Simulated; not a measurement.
The same path of BFH2N (5 atoms, charge 0, multiplicity 2) was run 3 times with different band settings. Lost on the way: B2–H5. Made: N1–H5.

All numbers below come from UKS PBE0-D4/def2-SVP.

Relaxed end points:

```xyz
5
Properties=species:S:1:pos:R:3
N -0.856 0.393 -0.244
B 0.446 -0.001 0.074
F 1.417 -0.042 -0.831
H -1.720 -0.141 -0.241
H 0.713 -0.209 1.243
```

```xyz
5
Properties=species:S:1:pos:R:3
N -0.469 -0.011 0.243
B 0.375 0.065 -0.855
F 1.694 0.028 -0.743
H -1.476 0.017 0.160
H -0.124 -0.100 1.195
```

Common settings: spring 5.0 eV/Å²; optimiser quadratic models (default); start path through a guess of the saddle point; force threshold 0.05 eV/Å; iteration limit 60; end points relaxed.

| run | movable images | climbing image |
| --- | --- | --- |
| 1 | 7 | yes |
| 2 | 3 | no |
| 3 | 3 | yes |

What does each run give, and how far can it be trusted?

Run 1: converged after 28 iterations, highest image 1.453 eV above the first end. The profile has 3 maxima (images 2, 5, 7) with wells between them (images 3, 6): this band takes more than one step, which may be the mechanism or a detour left from its start path. Neighbouring images differ by up to 1.8 eV, so the band resolves the path poorly. A vibrational analysis at the climbing image gives one clearly imaginary mode, 1596i cm⁻¹: a first-order saddle point.
Run 2: converged after 21 iterations, highest image 0.339 eV above the first end. The profile has 2 maxima (images 1, 3) with wells between them (image 2): this band takes more than one step, which may be the mechanism or a detour left from its start path. No image climbed, so the highest image needn't sit at the top of the path. A band with more images between the same ends climbed to 1.45 eV, so this one has probably stepped over the top. So few images can step over the top or miss a turn of the path.
Run 3: converged after 41 iterations, highest image 2.912 eV above the first end. Neighbouring images differ by up to 2.9 eV, so the band resolves the path poorly. The order of the point at the top wasn't checked. Another band between the same ends, with other settings, climbed to 1.453 eV only, so this may not be the lowest route. So few images can step over the top or miss a turn of the path.

Wall time of the runs: PBE0-D4/def2-SVP relaxation (2 runs, 5 atoms), 16 to 37 s each; PBE0-D4/def2-SVP vibrational analysis, 30 s; PBE0-D4/def2-SVP path search (3 runs, 5 atoms), 1.8 to 5.3 min each. They ran on one thread of Arm Neoverse V1. Launch command: `dft run input.yaml --threads 1 --pin off --max-ram 2048MiB --backend cpu --events-out ev --progress --plain --runs-dir out`. This isn't a like-for-like benchmark. The hosts were shared with other jobs. The program was a development build.
